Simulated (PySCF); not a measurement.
# Changing the system itself: NH3, part 2 of 2

PySCF 2.14.0; each run moves one setting of the base script, with the edits that it forces. The steps go on from the part before.

**5. PCM, ε = 20.5**

Edit 3 changes solvent: none (gas phase) → PCM, ε = 20.5; step after the SCF: ccsd → analyze.

input.py reads:

```python
from pyscf import gto, scf, solvent

mol = gto.M(
    atom='N 0 0 -0.0667; H 0.9403 0 0.3089; H -0.4701 0.8143 0.3089; H -0.4702 -0.8143 0.3089',
    basis='aug-cc-pvdz',
    charge=0,
    spin=0,
    symmetry=True,
    verbose=4,
)
mf = scf.UHF(mol)
mf = solvent.PCM(mf)
mf.with_solvent.eps = 20.5
mf.kernel()
mf.analyze()
print('orbital energies (hartree):', [e[max(0, n-3):n+3].round(4) for e, n in zip(mf.mo_energy, mol.nelec)])
```

Command:

```
$ OMP_NUM_THREADS=1 python input.py
```

Log:

```text
[... 28 set-up lines left out, the same as in an earlier log ...]
******** <class 'pyscf.solvent._attach_solvent.PCMUHF'> ********
method = PCMUHF
[... 13 set-up lines left out, the same as in an earlier log ...]
******** <class 'pyscf.solvent.pcm.PCM'> (In testing) ********
[... 1 set-up line left out, the same as in an earlier log ...]
WARN: PCM is an experimental feature. It is still in testing.
Features and APIs may be changed in the future.
[... 1 set-up line left out, the same as in an earlier log ...]
lebedev_order = 29 (302 grids per sphere)
eps = 20.5
frozen = False
[... 1 set-up line left out, the same as in an earlier log ...]
PCM E_diel = -0.0408355305033059
Solvent Energy = -0.0408355305033059
init E= -56.6617290269131
[... the frontier-level lines of each cycle are left out ...]
PCM E_diel = -0.00762397614453691
Solvent Energy = -0.00762397614453691
cycle= 1 E= -56.1764322129692  delta_E= 0.485  |g|= 0.244  |ddm|= 1.17
PCM E_diel = -0.00861763688205422
Solvent Energy = -0.00861763688205422
cycle= 2 E= -56.2063374843673  delta_E= -0.0299  |g|= 0.125  |ddm|= 0.23
PCM E_diel = -0.00803683749979054
Solvent Energy = -0.00803683749979054
cycle= 3 E= -56.2125148017837  delta_E= -0.00618  |g|= 0.0182  |ddm|= 0.0757
PCM E_diel = -0.00845972347132749
Solvent Energy = -0.00845972347132749
cycle= 4 E= -56.2128516149253  delta_E= -0.000337  |g|= 0.00538  |ddm|= 0.0204
PCM E_diel = -0.00862760469124681
Solvent Energy = -0.00862760469124681
cycle= 5 E= -56.2129034306929  delta_E= -5.18e-05  |g|= 0.00195  |ddm|= 0.0112
PCM E_diel = -0.00872408323226982
Solvent Energy = -0.00872408323226982
cycle= 6 E= -56.2129116586045  delta_E= -8.23e-06  |g|= 0.000679  |ddm|= 0.00555
PCM E_diel = -0.00873935776536022
Solvent Energy = -0.00873935776536022
cycle= 7 E= -56.212912603493  delta_E= -9.45e-07  |g|= 0.000282  |ddm|= 0.00169
PCM E_diel = -0.00873428772285932
Solvent Energy = -0.00873428772285932
cycle= 8 E= -56.2129128021833  delta_E= -1.99e-07  |g|= 6.25e-05  |ddm|= 0.000942
PCM E_diel = -0.00873219522324799
Solvent Energy = -0.00873219522324799
cycle= 9 E= -56.2129128107865  delta_E= -8.6e-09  |g|= 1.27e-05  |ddm|= 0.000202
PCM E_diel = -0.00873212570294113
Solvent Energy = -0.00873212570294113
cycle= 10 E= -56.2129128110464  delta_E= -2.6e-10  |g|= 4.62e-06  |ddm|= 2.96e-05
PCM E_diel = -0.00873216618548378
Solvent Energy = -0.00873216618548378
Extra cycle  E= -56.2129128110788  delta_E= -3.24e-11  |g|= 2.89e-06  |ddm|= 7.38e-06
converged SCF energy = -56.2129128110788  <S^2> = 1.4184476e-10  2S+1 = 1
**** SCF Summaries ****
Total Energy =                         -56.212912811078759
Nuclear Repulsion Energy =              11.949988489803252
One-electron Energy =                  -99.572492660955078
Two-electron Energy =                   31.418323526258547
Two-electron Coulomb Energy =           39.080927428948428
DFT Exchange-Correlation Energy =       -7.662603902689881
**** MO energy ****
                             alpha | beta                alpha | beta
MO #1   energy= -15.5483378185224  | -15.5483368536901  occ= 1 | 1
MO #2   energy= -1.1398238584453   | -1.13982259618091  occ= 1 | 1
MO #3   energy= -0.624893130488456 | -0.624892441688069 occ= 1 | 1
MO #4   energy= -0.624892019056704 | -0.624891330794342 occ= 1 | 1
MO #5   energy= -0.431165888185562 | -0.431160899421231 occ= 1 | 1
MO #6   energy= 0.0406069659908517 | 0.0406068762552598 occ= 0 | 0
MO #7   energy= 0.0653244954985231 | 0.0653245030744223 occ= 0 | 0
MO #8   energy= 0.0653252288855285 | 0.0653252364394343 occ= 0 | 0
MO #9   energy= 0.147907058152216  | 0.147907386660524  occ= 0 | 0
MO #10  energy= 0.194766625550717  | 0.194766481561131  occ= 0 | 0
MO #11  energy= 0.199508249213822  | 0.199508046617552  occ= 0 | 0
MO #12  energy= 0.199515310261819  | 0.199515107719134  occ= 0 | 0
MO #13  energy= 0.308543618387006  | 0.308543750015118  occ= 0 | 0
MO #14  energy= 0.308548679188858  | 0.308548811032939  occ= 0 | 0
MO #15  energy= 0.344854804337815  | 0.344854514659916  occ= 0 | 0
MO #16  energy= 0.35185863974339   | 0.351858362658716  occ= 0 | 0
MO #17  energy= 0.351863550088379  | 0.351863272995196  occ= 0 | 0
MO #18  energy= 0.480207769955974  | 0.480208385167613  occ= 0 | 0
MO #19  energy= 0.540072224227536  | 0.540072160637106  occ= 0 | 0
MO #20  energy= 0.541351963407986  | 0.541351867272235  occ= 0 | 0
MO #21  energy= 0.541355391716487  | 0.541355295535413  occ= 0 | 0
MO #22  energy= 0.622418547469221  | 0.622418579414501  occ= 0 | 0
MO #23  energy= 0.64193602564389   | 0.641935816891394  occ= 0 | 0
MO #24  energy= 0.641938392608241  | 0.641938184042207  occ= 0 | 0
MO #25  energy= 0.716853327601326  | 0.716853431646408  occ= 0 | 0
MO #26  energy= 0.716854657345563  | 0.716854761594912  occ= 0 | 0
MO #27  energy= 0.828669041219255  | 0.828668343382949  occ= 0 | 0
MO #28  energy= 0.917492597343011  | 0.917492275707536  occ= 0 | 0
MO #29  energy= 0.917494304899714  | 0.917493983271082  occ= 0 | 0
MO #30  energy= 1.14319460794732   | 1.14319474440775   occ= 0 | 0
MO #31  energy= 1.2202675856117    | 1.22026779637464   occ= 0 | 0
MO #32  energy= 1.2202758260877    | 1.22027603660146   occ= 0 | 0
MO #33  energy= 1.36262719386987   | 1.36262949175821   occ= 0 | 0
MO #34  energy= 1.81766617322188   | 1.81766613246577   occ= 0 | 0
MO #35  energy= 1.81768120928277   | 1.81768116868524   occ= 0 | 0
MO #36  energy= 1.95148934374895   | 1.95148936107772   occ= 0 | 0
MO #37  energy= 2.06936089309657   | 2.06936079006482   occ= 0 | 0
MO #38  energy= 2.06937494972371   | 2.06937484737471   occ= 0 | 0
MO #39  energy= 2.09566903439313   | 2.09566914957854   occ= 0 | 0
MO #40  energy= 2.3392892712304    | 2.33928964227342   occ= 0 | 0
MO #41  energy= 2.33930451525909   | 2.33930488662422   occ= 0 | 0
MO #42  energy= 2.37544637152516   | 2.37544686560812   occ= 0 | 0
MO #43  energy= 2.42016023805034   | 2.42016068727265   occ= 0 | 0
MO #44  energy= 2.42021994661212   | 2.42022039571821   occ= 0 | 0
MO #45  energy= 2.65061674490314   | 2.65061732881488   occ= 0 | 0
MO #46  energy= 2.91181777111209   | 2.91181846131088   occ= 0 | 0
MO #47  energy= 2.91185386196462   | 2.91185455183277   occ= 0 | 0
MO #48  energy= 3.13133900981697   | 3.13133966128785   occ= 0 | 0
MO #49  energy= 3.52994920518759   | 3.52994968652093   occ= 0 | 0
MO #50  energy= 3.5300142622688    | 3.53001474329359   occ= 0 | 0

To work with the spin densities directly, `use mulliken_meta_spin()` only printing them here.

 ** Mulliken spin pop alpha/beta on meta-lowdin orthogonal AOs **
 ** Mulliken Spin Density (per AO)  **
spin_pop of  0 N 1s       -0.00000
spin_pop of  0 N 2s        0.00000
spin_pop of  0 N 3s       -0.00000
spin_pop of  0 N 4s       -0.00000
spin_pop of  0 N 2px       0.00000
spin_pop of  0 N 2py       0.00000
spin_pop of  0 N 2pz       0.00000
spin_pop of  0 N 3px       0.00000
spin_pop of  0 N 3py       0.00000
spin_pop of  0 N 3pz      -0.00000
spin_pop of  0 N 4px       0.00000
spin_pop of  0 N 4py       0.00000
spin_pop of  0 N 4pz      -0.00000
spin_pop of  0 N 3dxy      0.00000
spin_pop of  0 N 3dyz      0.00000
spin_pop of  0 N 3dz^2    -0.00000
spin_pop of  0 N 3dxz      0.00000
spin_pop of  0 N 3dx2-y2    0.00000
spin_pop of  0 N 4dxy     -0.00000
spin_pop of  0 N 4dyz     -0.00000
spin_pop of  0 N 4dz^2    -0.00000
spin_pop of  0 N 4dxz     -0.00000
spin_pop of  0 N 4dx2-y2   -0.00000
spin_pop of  1 H 1s       -0.00000
spin_pop of  1 H 2s       -0.00000
spin_pop of  1 H 3s        0.00000
spin_pop of  1 H 2px       0.00000
spin_pop of  1 H 2py      -0.00000
spin_pop of  1 H 2pz      -0.00000
spin_pop of  1 H 3px       0.00000
spin_pop of  1 H 3py       0.00000
spin_pop of  1 H 3pz      -0.00000
spin_pop of  2 H 1s       -0.00000
spin_pop of  2 H 2s       -0.00000
spin_pop of  2 H 3s        0.00000
spin_pop of  2 H 2px      -0.00000
spin_pop of  2 H 2py       0.00000
spin_pop of  2 H 2pz      -0.00000
spin_pop of  2 H 3px       0.00000
spin_pop of  2 H 3py       0.00000
spin_pop of  2 H 3pz      -0.00000
spin_pop of  3 H 1s       -0.00000
spin_pop of  3 H 2s       -0.00000
spin_pop of  3 H 3s        0.00000
spin_pop of  3 H 2px      -0.00000
spin_pop of  3 H 2py       0.00000
spin_pop of  3 H 2pz      -0.00000
spin_pop of  3 H 3px       0.00000
spin_pop of  3 H 3py       0.00000
spin_pop of  3 H 3pz      -0.00000
 ** Mulliken Spin Density (per atom)  **
spin density of  0 N =      0.00000
spin density of  1 H =     -0.00000
spin density of  2 H =     -0.00000
spin density of  3 H =     -0.00000
 ** Mulliken pop alpha/beta on meta-lowdin orthogonal AOs **
 ** Mulliken pop       alpha | beta **
pop of  0 N 1s        0.99999 | 0.99999
pop of  0 N 2s        0.68911 | 0.68911
pop of  0 N 3s        0.00369 | 0.00369
pop of  0 N 4s        0.00081 | 0.00081
pop of  0 N 2px       0.61251 | 0.61251
pop of  0 N 2py       0.61252 | 0.61252
pop of  0 N 2pz       0.89401 | 0.89401
pop of  0 N 3px       0.00095 | 0.00095
pop of  0 N 3py       0.00095 | 0.00095
pop of  0 N 3pz       0.01152 | 0.01152
pop of  0 N 4px       0.00025 | 0.00025
pop of  0 N 4py       0.00025 | 0.00025
pop of  0 N 4pz       0.00061 | 0.00061
pop of  0 N 3dxy      0.00024 | 0.00024
pop of  0 N 3dyz      0.00103 | 0.00103
pop of  0 N 3dz^2     0.00061 | 0.00061
pop of  0 N 3dxz      0.00103 | 0.00103
pop of  0 N 3dx2-y2    0.00024 | 0.00024
pop of  0 N 4dxy      0.00052 | 0.00052
pop of  0 N 4dyz      0.00015 | 0.00015
pop of  0 N 4dz^2     0.00007 | 0.00007
pop of  0 N 4dxz      0.00015 | 0.00015
pop of  0 N 4dx2-y2    0.00052 | 0.00052
pop of  1 H 1s        0.37954 | 0.37954
pop of  1 H 2s        0.00357 | 0.00357
pop of  1 H 3s        0.00122 | 0.00122
pop of  1 H 2px       0.00134 | 0.00134
pop of  1 H 2py       0.00000 | 0.00000
pop of  1 H 2pz       0.00242 | 0.00242
pop of  1 H 3px       0.00006 | 0.00006
pop of  1 H 3py       0.00027 | 0.00027
pop of  1 H 3pz       0.00099 | 0.00099
pop of  2 H 1s        0.37954 | 0.37954
pop of  2 H 2s        0.00357 | 0.00357
pop of  2 H 3s        0.00122 | 0.00122
pop of  2 H 2px       0.00034 | 0.00034
pop of  2 H 2py       0.00101 | 0.00101
pop of  2 H 2pz       0.00242 | 0.00242
pop of  2 H 3px       0.00022 | 0.00022
pop of  2 H 3py       0.00011 | 0.00011
pop of  2 H 3pz       0.00099 | 0.00099
pop of  3 H 1s        0.37954 | 0.37954
pop of  3 H 2s        0.00357 | 0.00357
pop of  3 H 3s        0.00122 | 0.00122
pop of  3 H 2px       0.00034 | 0.00034
pop of  3 H 2py       0.00101 | 0.00101
pop of  3 H 2pz       0.00242 | 0.00242
pop of  3 H 3px       0.00022 | 0.00022
pop of  3 H 3py       0.00011 | 0.00011
pop of  3 H 3pz       0.00099 | 0.00099
In total             5.00000 | 5.00000
 ** Mulliken atomic charges   ( Nelec_alpha | Nelec_beta ) **
charge of  0N =     -0.66349  (     3.83174      3.83174 )
charge of  1H =      0.22115  (     0.38942      0.38942 )
charge of  2H =      0.22117  (     0.38942      0.38942 )
charge of  3H =      0.22116  (     0.38942      0.38942 )
Dipole moment(X, Y, Z, Debye): -0.00008,  0.00001,  2.02230
orbital energies (hartree): [array([-0.6249, -0.6249, -0.4312,  0.0406,  0.0653,  0.0653]), array([-0.6249, -0.6249, -0.4312,  0.0406,  0.0653,  0.0653])]
```

Run time: 4.6 s. Hardware: 1 thread of Arm Neoverse N1, shared host.

This run: E(SCF) = -56.212913 Eh (-0.2046 eV from the base), 10 cycles, μ = 2.02 D.

**6. All runs together**

The summary covers parts 1 to 2.

```tsv
run	E(SCF) (hartree)	from base (eV)	cycles	gap, α spin (eV)	SCF dipole (D)	after the SCF
base	-56.205395	0	10	12.62	1.60	CCSD correlation -5.903 eV
quintet	-55.483849	+19.6343	26	4.17	2.32	CCSD correlation -4.404 eV
lengths in bohr (poor choice)	-54.243549	not comparable	9	13.94	1.68	CCSD correlation -4.847 eV
PCM, ε = 20.5	-56.212913	-0.2046	10	12.84	2.02	n/a
```

In words: The largest comparable shift of the SCF energy, +19.634 eV, comes with the run “quintet”. The quintet solution found lies 19.63 eV above the base singlet at this geometry and level. A continuum solvent with ε = 20.5 lowers the energy by 0.205 eV. Rows marked «poor choice» come from settings spoiled on purpose.
